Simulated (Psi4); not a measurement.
# HF/cc-pVDZ run of C2H6O (ethanol)

What is the vertical ionisation energy of C2H6O (ethanol) at HF/cc-pVDZ? 

Program for the calculation: Psi4 1.11.

### Step 1. The system as given

C2H6O: 9 atoms, total charge 0, spin state singlet. SMILES: `CCO`. The shape is that of a PBE0-D4/def2-TZVP optimisation. This is one conformer, not always the lowest.

Bond lengths: C1–C2 1.513 Å, C2–O3 1.413 Å, C1–H4 1.093 Å, C1–H5 1.092 Å, C1–H6 1.095 Å, C2–H7 1.093 Å, C2–H8 1.099 Å, O3–H9 0.961 Å. Some angles: C1–C2–O3 112.9°, C1–C2–H7 110.3°, C1–C2–H8 110.2°, O3–C2–H7 105.5°, O3–C2–H8 110.8°, C2–C1–H4 110.8°, C2–C1–H5 110.6°, C2–C1–H6 111.1°, C2–O3–H9 108.2°, H7–C2–H8 107.0°.

### Step 2. Energy and gradient at HF/cc-pVDZ

The input, c2h6o.dat:

```
memory 1600 mb

molecule {
  0 1
  C     -1.01364909     1.08016745    -0.88514772
  C      0.58090181    -1.13383567    -0.02891281
  O      2.27806484    -0.49397441     1.93054421
  H     -2.23365628     0.53932784    -2.46212417
  H      0.18443727     2.64731733    -1.49099391
  H     -2.23290039     1.75385482     0.64401866
  H      1.76179167    -1.80771201    -1.58264563
  H     -0.63834948    -2.71667028     0.53970578
  H      1.31335966     0.13152494     3.33536661
  units bohr
  symmetry c1
}

set basis cc-pVDZ
set puream true
set e_convergence 1e-09
set d_convergence 1e-08
set scf_type pk

e_tot, wfn = gradient("scf", return_wfn=True)
oeprop(wfn, "WIBERG_LOWDIN_INDICES", "QUADRUPOLE", "LOWDIN_CHARGES", title="SCF")
```

On the command line:

```
$ psi4 c2h6o.dat c2h6o.out -n 1
```

c2h6o.out:

```text
[...]
  Running in c1 symmetry.
[...]
  Nuclear repulsion =   81.967640176324068
[...]
  Multiplicity = 1
[...]
  Nalpha       = 13
  Nbeta        = 13
[...]
    Number of basis functions: 72
[...]
   @RHF iter   1:  -153.99133955634639   -5.71895e-01   5.89444e-03 ADIIS/DIIS
[...]
   @RHF iter  11:  -154.09234003262361   -7.64544e-12   8.53226e-09 DIIS
[...]
    Orbital Energies [Eh]
    ---------------------
    Doubly Occupied:
       1A    -20.548219     2A    -11.275278     3A    -11.223906
       4A     -1.354740     5A     -1.011848     6A     -0.845141
       7A     -0.681522     8A     -0.619595     9A     -0.605577
      10A     -0.540558    11A     -0.522003    12A     -0.476196
      13A     -0.435874
[...]
  @RHF Final Energy:  -154.09234003262361
   => Energetics <=
    Nuclear Repulsion Energy =             81.9676401763240676
    One-Electron Energy =                -371.8390399388617880
    Two-Electron Energy =                 135.7790597299141382
    Total Energy =                       -154.0923400326236106
[...]
  -Total Gradient:
     Atom            X                  Y                   Z
    ------   -----------------  -----------------  -----------------
       1        0.001361008793    -0.002444626668     0.000966486341
       2       -0.006666528608     0.003505485432    -0.003760268816
       3        0.015216464269    -0.004653968234    -0.007273573732
       4       -0.000251559746     0.000120661987    -0.000187268045
       5        0.000133488342     0.000034801303    -0.000263470127
       6       -0.000107524520    -0.000225618147    -0.000056052567
       7        0.001281956529    -0.000469588389    -0.001138710202
       8       -0.001484265463    -0.001667980176    -0.000060277401
       9       -0.009483039596     0.005800832892     0.011773134547
[...]
 Multipole Moments:
 ------------------------------------------------------------------------------------
     Multipole            Electronic (a.u.)      Nuclear  (a.u.)        Total (a.u.)
 ------------------------------------------------------------------------------------
 L = 1.  Multiply by 2.5417464519 to convert [e a0] to [Debye]
 Dipole X            :          2.1289422           -2.8109399           -0.6819977
 Dipole Y            :         -0.7004733            0.7876083            0.0871349
 Dipole Z            :          1.7246644           -1.7214091            0.0032553
 Magnitude           :                                                    0.6875492
 L = 2.  Multiply by 1.3450342976 to convert [e a0^2] to [Debye ang]
 Quadrupole XX       :        -74.4727124           57.9492374          -16.5234751
 Quadrupole XY       :         23.9600342          -23.5441685            0.4158657
[...]
```

Run time: 6.3 s. Hardware: 1 thread of Intel Xeon Platinum 8223CL at 3.00GHz (Skylake/Cascade Lake), shared host; peak memory 0.27 GiB.

### Step 3. The doublet cation

The input, input.dat:

```
memory 1600 MB

molecule {
  1 2
  C     -0.536400     0.571600    -0.468400
  C      0.307400    -0.600000    -0.015300
  O      1.205500    -0.261400     1.021600
  H     -1.182000     0.285400    -1.302900
  H      0.097600     1.400900    -0.789000
  H     -1.181600     0.928100     0.340800
  H      0.932300    -0.956600    -0.837500
  H     -0.337800    -1.437600     0.285600
  H      0.695000     0.069600     1.765000
  symmetry c1
  no_reorient
  no_com
}

set globals {
  basis cc-pVDZ
  reference uhf
  puream true
  e_convergence 1e-09
  d_convergence 1e-08
  scf_type pk
  maxiter 100
}

e_tot, wfn = gradient('scf', return_wfn=True)
oeprop(wfn, 'MULLIKEN_CHARGES', 'MAYER_INDICES', 'LOWDIN_CHARGES', title='SCF')
```

On the command line:

```
$ psi4 input.dat output.dat -n 1
```

output.dat, cut to the lines that bear on the results:

```text
[...]
  Running in c1 symmetry.
[...]
  Nuclear repulsion =   81.967640095839926
[...]
  Multiplicity = 2
[...]
  Nalpha       = 13
  Nbeta        = 12
[...]
    Number of basis functions: 72
[...]
   @UHF iter   1:  -153.60604568143722   -1.86601e-01   4.82405e-03 DIIS/ADIIS
[...]
   @UHF iter  21:  -153.74742042766746   -3.38218e-12   8.97707e-09 DIIS
[...]
   @S^2 Observed:                7.607807450E-01
[...]
  @UHF Final Energy:  -153.74742042766746
   => Energetics <=
    Nuclear Repulsion Energy =             81.9676400958399256
    One-Electron Energy =                -363.7820804228587122
    Two-Electron Energy =                 128.0670198993513509
    Total Energy =                       -153.7474204276674641
  UHF NO Occupations:
  HONO-2 :   11  A 1.9980998
  HONO-1 :   12  A 1.9980153
[...]
 Multipole Moments:
 ------------------------------------------------------------------------------------
     Multipole            Electronic (a.u.)      Nuclear  (a.u.)        Total (a.u.)
 ------------------------------------------------------------------------------------
 L = 1.  Multiply by 2.5417464519 to convert [e a0] to [Debye]
 Dipole X            :        -13.2780517           13.7827175            0.5046658
 Dipole Y            :          3.3748719           -3.7261620           -0.3512901
 Dipole Z            :         -7.8025252            8.9433179            1.1407926
 Magnitude           :                                                    1.2959553
[...]
  -Total Gradient:
     Atom            X                  Y                   Z
    ------   -----------------  -----------------  -----------------
       1        0.003865538474    -0.024307937136    -0.012707869498
       2        0.007013669362     0.026682197126     0.056621999851
       3        0.000193605781     0.001039044041    -0.004465281304
       4       -0.005460563451     0.006140881028    -0.002686829561
       5        0.001268092473     0.001671891746     0.001691869356
       6        0.000711855634     0.000421745223     0.001884338735
       7       -0.001462171021    -0.001166048492    -0.007775342052
       8       -0.006905658656    -0.003564937186    -0.014702094309
       9        0.000775631403    -0.006916836350    -0.017860791217
[...]
  Mulliken Charges: (a.u.)
   Center  Symbol    Alpha    Beta     Spin     Total
[...]
```

Wall time 6.6 s (1 thread of Intel Xeon Platinum 8223CL at 3.00GHz (Skylake/Cascade Lake), shared host); peak memory 0.27 GiB.

### Step 4. Results

Level: HF/cc-pVDZ.

```
                                          quantity          value
                       singlet C2H6O: total energy  -154.09234 Eh
                      singlet C2H6O: dipole moment         1.75 D
                        singlet C2H6O: HOMO energy      -11.86 eV
                        singlet C2H6O: LUMO energy        4.88 eV
                      singlet C2H6O: HOMO–LUMO gap       16.74 eV
           singlet C2H6O: largest force on an atom     0.900 eV/Å
                      doublet cation: total energy  -153.74742 Eh
doublet cation: HOMO energy (highest over α and β)      -19.71 eV
 doublet cation: LUMO energy (lowest over α and β)       -6.84 eV
                              doublet cation: ⟨S²⟩          0.761
          doublet cation: largest force on an atom     3.239 eV/Å
vertical ionisation energy (to the doublet cation)       9.386 eV
```

What this shows: Removing an electron at fixed nuclei costs 9.39 eV (216 kcal/mol). The largest force (singlet C2H6O) is 0.90 eV/Å: the shape isn't a stationary point for this species at this level. The negative HOMO energy of the first species, 11.86 eV, lies 2.47 eV above that difference.
